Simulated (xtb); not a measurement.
xtb input:

```bash
xtb mol.xyz --gfn 2 --sp --chrg 1 --uhf 2
```
mol.xyz:
```
3

N      0.00456047     0.00186225     0.14178543
H     -0.02755881     0.79955398    -0.50646319
H     -0.00436445    -0.81258975    -0.48603483
```

Task: Predict the final energy.

Result: -3.15875 Eh (GFN2-xTB).
